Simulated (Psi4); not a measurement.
# U-revPBE/def2-TZVP run of SiH3S (SMILES [SiH2]S)

Aim: the vertical doublet–quartet gap of SiH3S at U-revPBE/def2-TZVP, from 2 runs. 

Program for the calculation: Psi4 1.11.

4 further runs of the same task are left out: 2 that didn't finish, 2 set aside as unsound or not needed.

## 1. The structure to begin with

SiH3S has 5 atoms, charge 0, and is taken as a doublet. SMILES: `[SiH2]S`. The shape is that of a PBE0-D4/def2-TZVP optimisation. This is one conformer, not always the lowest.

Bond lengths: Si1–S2 2.132 Å, Si1–H3 1.492 Å, Si1–H4 1.488 Å, S2–H5 1.344 Å. Angles: Si1–S2–H5 94.7°, S2–Si1–H3 111.4°, S2–Si1–H4 105.0°, H3–Si1–H4 110.5°.

## 2. Energy and gradient at U-revPBE/def2-TZVP

The input, h3ssi.dat:

```
memory 1.6 GB

molecule {
  0 2
  Si    -0.096300    -0.694000    -0.309300
  S      0.273100     1.406000    -0.294500
  H     -0.094500    -1.256800     1.073000
  H     -1.440300    -0.843200    -0.929900
  H      1.407800     1.314300     0.419300
  symmetry c1
}

set basis def2-TZVP
set reference uks
set puream true
set e_convergence 1e-09
set d_convergence 1e-08
set scf_type pk
set dft_radial_points 99
set dft_spherical_points 590
set maxiter 200

e_tot, wfn = gradient("revpbe", return_wfn=True)
oeprop(wfn, "QUADRUPOLE", "WIBERG_LOWDIN_INDICES", "LOWDIN_CHARGES", title="REVPBE")
print_variables()
```

On the command line:

```console
$ psi4 h3ssi.dat h3ssi.out -n 1
```

h3ssi.out:

```text
[...]
  Running in c1 symmetry.
[...]
  Nuclear repulsion =   80.927895414172028
[...]
  Multiplicity = 2
[...]
  Nalpha       = 17
  Nbeta        = 16
[...]
    Number of basis functions: 92
[...]
   @UKS iter   1:  -689.24736227977598   -1.71550e-01   5.90233e-03 DIIS/ADIIS
[...]
   @UKS iter  13:  -689.35135542338776   -2.50111e-12   2.90042e-09 DIIS
[...]
   @S^2 Observed:                7.528273377E-01
[...]
    Orbital Energies [Eh]
    ---------------------
    Alpha Occupied:
       1A    -88.070627     2A    -65.439970     3A     -7.686438
       4A     -5.701592     5A     -5.698500     6A     -5.694185
       7A     -5.075086     8A     -3.482548     9A     -3.479805
      10A     -3.477713    11A     -0.679590    12A     -0.476836
      13A     -0.382028    14A     -0.320191    15A     -0.308937
      16A     -0.258980    17A     -0.180448
    Alpha Virtual:
      18A     -0.026712    19A     -0.021209    20A      0.009874
      21A      0.025625    22A      0.117916    23A      0.123188
      24A      0.134325    25A      0.137335    26A      0.146198
[...]
  @UKS Final Energy:  -689.35135542338776
   => Energetics <=
    Nuclear Repulsion Energy =             80.9278954141720277
    One-Electron Energy =               -1114.0909865830496983
    Two-Electron Energy =                 391.3746161568466846
    DFT Exchange-Correlation Energy =     -47.5628804113568506
    Empirical Dispersion Energy =           0.0000000000000000
    VV10 Nonlocal Energy =                  0.0000000000000000
    Total Energy =                       -689.3513554233877585
[...]
  -Total Gradient:
     Atom            X                  Y                   Z
    ------   -----------------  -----------------  -----------------
       1       -0.002828445429     0.005313455997     0.002300457326
       2        0.003570176178    -0.007566745365     0.003098376841
       3        0.000194063811     0.001730607052    -0.003869247730
       4        0.003823899383     0.000257755023     0.001530119131
       5       -0.004761546157     0.000262380197    -0.003059954675
[...]
 Multipole Moments:
 ------------------------------------------------------------------------------------
     Multipole            Electronic (a.u.)      Nuclear  (a.u.)        Total (a.u.)
 ------------------------------------------------------------------------------------
 L = 1.  Multiply by 2.5417464519 to convert [e a0] to [Debye]
 Dipole X            :          0.6164218           -0.3823928            0.2340291
 Dipole Y            :          1.7122667           -1.8386631           -0.1263964
 Dipole Z            :         -1.1208831            1.3077779            0.1868948
 Magnitude           :                                                    0.3250774
 L = 2.  Multiply by 1.3450342976 to convert [e a0^2] to [Debye ang]
 Quadrupole XX       :        -38.5198188           18.3404184          -20.1794004
 Quadrupole XY       :        -32.0990942           32.9136674            0.8145733
[...]
```

Wall time 44 s (1 thread of Intel Xeon Platinum 8259CL at 2.50GHz (Skylake/Cascade Lake), shared host); peak memory 0.68 GiB.

## 3. The quartet: the energy at U-revPBE/def2-TZVP

The input, h3ssi.inp:

```
memory 1.6 GB

molecule {
  0 4
  Si    -0.096300    -0.694000    -0.309300
  S      0.273100     1.406000    -0.294500
  H     -0.094500    -1.256800     1.073000
  H     -1.440300    -0.843200    -0.929900
  H      1.407800     1.314300     0.419300
  units angstrom
  symmetry c1
}

set basis def2-TZVP
set reference uks
set puream true
set e_convergence 1e-09
set d_convergence 1e-08
set scf_type pk
set dft_radial_points 99
set dft_spherical_points 590
set maxiter 200

e, wfn = energy("revpbe", return_wfn=True)
oeprop(wfn, "MAYER_INDICES", "DIPOLE", "MULLIKEN_CHARGES", title="REVPBE")
```

On the command line:

```console
$ psi4 h3ssi.inp h3ssi.out -n 1
```

h3ssi.out:

```text
[...]
  Running in c1 symmetry.
[...]
  Nuclear repulsion =   80.927895414172028
[...]
  Multiplicity = 4
[...]
  Nalpha       = 18
  Nbeta        = 15
[...]
    Number of basis functions: 92
[...]
   @UKS iter   1:  -688.99950755655539    7.63046e-02   5.92675e-03 DIIS/ADIIS
[...]
   @UKS iter  19:  -689.13770537242010   -2.38742e-12   4.04542e-09 DIIS
[...]
   @S^2 Observed:                3.756466987E+00
[...]
    Orbital Energies [Eh]
    ---------------------
    Alpha Occupied:
       1A    -88.140030     2A    -65.460317     3A     -7.753490
       4A     -5.774106     5A     -5.764340     6A     -5.761224
       7A     -5.094879     8A     -3.503454     9A     -3.499453
      10A     -3.496852    11A     -0.742116    12A     -0.500764
      13A     -0.416740    14A     -0.353854    15A     -0.349687
      16A     -0.325738    17A     -0.210036    18A     -0.059319
    Alpha Virtual:
      19A     -0.052697    20A     -0.009897    21A      0.005168
      22A      0.087235    23A      0.102041    24A      0.107099
      25A      0.112378    26A      0.128864    27A      0.144742
[...]
  @UKS Final Energy:  -689.13770537242010
   => Energetics <=
    Nuclear Repulsion Energy =             80.9278954141720277
    One-Electron Energy =               -1112.6522701390822476
    Two-Electron Energy =                 390.1252859084949591
    DFT Exchange-Correlation Energy =     -47.5386165560049534
    Empirical Dispersion Energy =           0.0000000000000000
    VV10 Nonlocal Energy =                  0.0000000000000000
    Total Energy =                       -689.1377053724201005
[...]
 Multipole Moments:
 ------------------------------------------------------------------------------------
     Multipole            Electronic (a.u.)      Nuclear  (a.u.)        Total (a.u.)
 ------------------------------------------------------------------------------------
 L = 1.  Multiply by 2.5417464519 to convert [e a0] to [Debye]
 Dipole X            :          0.1502584           -0.3823928           -0.2321344
 Dipole Y            :          1.8418467           -1.8386631            0.0031836
 Dipole Z            :         -1.4410855            1.3077779           -0.1333076
 Magnitude           :                                                    0.2677077
[...]
  Mulliken Charges: (a.u.)
   Center  Symbol    Alpha    Beta     Spin     Total
       1    SI     7.61984  6.40185  1.21799 -0.02169
       2     S     8.43229  7.33204  1.10025  0.23567
       3     H     0.52293  0.45804  0.06489  0.01904
       4     H     0.49114  0.48013  0.01101  0.02872
       5     H     0.93380  0.32794  0.60587 -0.26174
   Total alpha = 18.00000, Total beta = 15.00000, Total charge =  0.00000
  Mayer Bond Indices:
  Total Bond Index:
[...]
```

Run time: 47 s. Hardware: 1 thread of Intel Xeon Platinum 8259CL at 2.50GHz (Skylake/Cascade Lake), shared host; peak memory 0.68 GiB.

## 4. Results

Level: U-revPBE/def2-TZVP.

| quantity | value |
| --- | --- |
| doublet: total energy | -689.35136 Eh |
| doublet: dipole moment | 0.83 D |
| doublet: HOMO energy (highest over α and β) | -4.91 eV |
| doublet: LUMO energy (lowest over α and β) | -3.31 eV |
| doublet: ⟨S²⟩ | 0.753 |
| doublet: largest force on an atom | 0.459 eV/Å |
| quartet: total energy | -689.13771 Eh |
| quartet: dipole moment | 0.68 D |
| quartet: HOMO energy (highest over α and β) | -1.61 eV |
| quartet: ⟨S²⟩ | 3.756 |
| vertical energy of the quartet above the doublet | 5.814 eV |

**Reading.** At this shape the quartet lies 5.81 eV (134 kcal/mol) above the doublet. The largest force (doublet) is 0.46 eV/Å: the shape isn't a stationary point for this species at this level.
